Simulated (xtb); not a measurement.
# Si2PH7 (SMILES [SiH3]P[SiH3]): GFN1-xTB

Aim: an optimisation with harmonic vibrations of Si2PH7. 

Program for the calculation: xtb 6.7.1.

7 further runs of the same task are left out: 7 set aside as unsound or not needed.

### 1 Starting point

The species is Si2PH7 (10 atoms), meant as a singlet with charge 0. SMILES: `[SiH3]P[SiH3]`. The coordinates come from a PBE0-D4/def2-TZVP relaxation. The run starts from this shape.

Bond lengths: Si1–P2 2.250 Å, P2–Si3 2.250 Å, Si1–H4 1.486 Å, Si1–H5 1.487 Å, Si1–H6 1.486 Å, P2–H7 1.422 Å, Si3–H8 1.486 Å, Si3–H9 1.486 Å, Si3–H10 1.487 Å. Some angles: Si1–P2–Si3 95.8°, Si1–P2–H7 94.6°, Si3–P2–H7 94.6°, P2–Si1–H4 108.7°, P2–Si1–H5 113.6°, P2–Si1–H6 107.4°, P2–Si3–H8 108.7°, P2–Si3–H9 107.4°, P2–Si3–H10 113.6°, H4–Si1–H5 109.0°.

### 2 An optimisation with harmonic vibrations at GFN1-xTB

Input file .CHRG:

```
0
```

Input file .UHF:

```
0
```

Input file input.xyz:

```xyz
10

Si    -1.29360     0.73900    -0.77220
P     -0.48090    -1.28690    -0.22690
Si     1.21860    -0.51770     1.03100
H     -2.30460     0.57400    -1.84880
H     -0.25030     1.69500    -1.23010
H     -1.95600     1.29260     0.43750
H      0.30130    -1.41720    -1.40770
H      2.13420    -1.64700     1.33880
H      0.63660    -0.00310     2.29800
H      1.99480     0.57150     0.38030
```

Command:

```bash
$ xtb input.xyz --ohess vtight --gfn 1 | tee xtb.out
```

Standard output:

```text
* xtb version 6.7.1
[...]
          :  # basis functions                  44          :
[...]
          :  # electrons                        20          :
[...]
          :  Hamiltonian                  GFN1-xTB          :
[...]
          :  net charge                          0          :
          :  unpaired electrons                  0          :
[...]
   *** convergence criteria satisfied after 10 iterations ***
[...]
   *** GEOMETRY OPTIMIZATION CONVERGED AFTER 22 ITERATIONS ***
[...]
   *** convergence criteria satisfied after 3 iterations ***
[...]
         ::                     SUMMARY                     ::
         :::::::::::::::::::::::::::::::::::::::::::::::::::::
         :: total energy             -10.146744124925 Eh    ::
         :: gradient norm              0.000066916745 Eh/a0 ::
         :: HOMO-LUMO gap              5.133927838049 eV    ::
         ::.................................................::
         :: SCC energy               -10.230831259398 Eh    ::
         :: -> electrostatic           0.006408831830 Eh    ::
         :: repulsion energy           0.087795344409 Eh    ::
         :: dispersion energy         -0.003708209936 Eh    ::
         :: halogen bond corr.         0.000000000000 Eh    ::
         :: add. restraining           0.000000000000 Eh    ::
         :: total charge              -0.000000000000 e     ::
         :::::::::::::::::::::::::::::::::::::::::::::::::::::
[...]
        10        2.0000           -0.4143890             -11.2761 (HOMO)
        11                         -0.2257206              -6.1422 (LUMO)
[...]
     #   Z sym  total        # sym  WBO       # sym  WBO       # sym  WBO
 ---------------------------------------------------------------------------
     1  14 Si   4.216 --     2 P    1.177     6 H    0.933     4 H    0.930
                             5 H    0.928     3 Si   0.174
     2  15 P    3.371 --     1 Si   1.177     3 Si   1.176     7 H    0.871
     3  14 Si   4.215 --     2 P    1.176     9 H    0.933     8 H    0.930
                            10 H    0.928     1 Si   0.174
     4   1 H    0.989 --     1 Si   0.930
     5   1 H    0.989 --     1 Si   0.928
     6   1 H    0.988 --     1 Si   0.933
     7   1 H    0.996 --     2 P    0.871
     8   1 H    0.989 --     3 Si   0.930
     9   1 H    0.988 --     3 Si   0.933
    10   1 H    0.989 --     3 Si   0.928
 ---------------------------------------------------------------------------
[...]
 projected vibrational frequencies (cm⁻¹)
eigval :       -0.00    -0.00    -0.00     0.00     0.00     0.00
eigval :       76.41    88.67    93.44   379.77   459.75   475.53
eigval :      496.95   555.02   556.22   618.83   720.30   827.45
eigval :      847.94   864.15   866.46   885.49   885.91  2166.16
eigval :     2169.02  2179.44  2179.75  2187.41  2187.78  2209.79
 reduced masses (amu)
   1: 23.66   2: 25.61   3: 25.52   4: 26.16   5: 26.48   6: 21.40   7: 23.00   8:  1.29
   9:  6.31  10:  2.24  11:  2.89  12: 22.69  13:  4.46  14:  8.81  15: 26.48  16:  5.66
[...]
         ::                  THERMODYNAMIC                  ::
         :::::::::::::::::::::::::::::::::::::::::::::::::::::
         :: total free energy         -10.121059435865 Eh   ::
         ::.................................................::
         :: total energy              -10.146744124925 Eh   ::
         :: zero point energy           0.056903232494 Eh   ::
         :: G(RRHO) w/o ZPVE           -0.031218543435 Eh   ::
         :: G(RRHO) contrib.            0.025684689059 Eh   ::
         :::::::::::::::::::::::::::::::::::::::::::::::::::::
[...]
          | TOTAL ENERGY              -10.146744124925 Eh   |
          | TOTAL ENTHALPY            -10.081722715646 Eh   |
          | TOTAL FREE ENERGY         -10.121059435865 Eh   |
          | GRADIENT NORM               0.000066921777 Eh/α |
[...]
```

Standard error:

```text
normal termination of xtb
```

It also wrote xtbopt.xyz:

```text
10
 energy: -10.146744124925 gnorm: 0.000066916745 xtb: 6.7.1
Si          -1.36834404515233        0.79074780409939       -0.85100359622304
P           -0.44640443965241       -1.07255114671200       -0.12569804353093
Si           1.32202476580555       -0.55510790599126        1.07997099895601
H           -2.27672765466632        0.45488419958892       -1.94024785148594
H           -0.53478226827412        1.87830272457133       -1.35096825024992
H           -2.18337368419825        1.36381889604370        0.21127392068123
H            0.22373001945673       -1.42517276618037       -1.30562741915964
H            2.13791778126574       -1.75373621136960        1.22840281973838
H            0.89176915884620       -0.17372360973171        2.41807803759007
H            2.23429036726706        0.49273801498365        0.63571938298574
```

Run time: 0.72 s. Hardware: 1 thread of Intel Xeon Platinum 8488C (Sapphire Rapids), shared host.

### 3 What came out

At GFN1-xTB:

| quantity | value |
| --- | --- |
| total energy at the end | -10.14674 Eh |
| dipole moment | 1.07 D |
| HOMO energy | -11.28 eV |
| LUMO energy | -6.14 eV |
| HOMO–LUMO gap | 5.13 eV |
| dispersion energy | -9.74 kJ/mol |
| lowest harmonic wavenumber | 76 cm⁻¹ |
| highest harmonic wavenumber | 2210 cm⁻¹ |
| zero-point energy | 149.4 kJ/mol |

**Reading.** At the final geometry: Bond lengths: Si1–P2 2.202 Å, P2–Si3 2.202 Å, Si1–H4 1.458 Å, Si1–H5 1.459 Å, Si1–H6 1.456 Å, P2–H7 1.402 Å, Si3–H8 1.458 Å, Si3–H9 1.456 Å, Si3–H10 1.459 Å. Some angles: Si1–P2–Si3 108.5°, Si1–P2–H7 97.8°, Si3–P2–H7 97.8°, P2–Si1–H4 108.2°, P2–Si1–H5 120.3°, P2–Si1–H6 109.1°, P2–Si3–H8 108.2°, P2–Si3–H9 109.1°, P2–Si3–H10 120.3°, H4–Si1–H5 105.8°. All 24 modes are real, so the shape is a minimum at this level. Mulliken charges run from -0.07 on P2 to +0.22 on Si3.
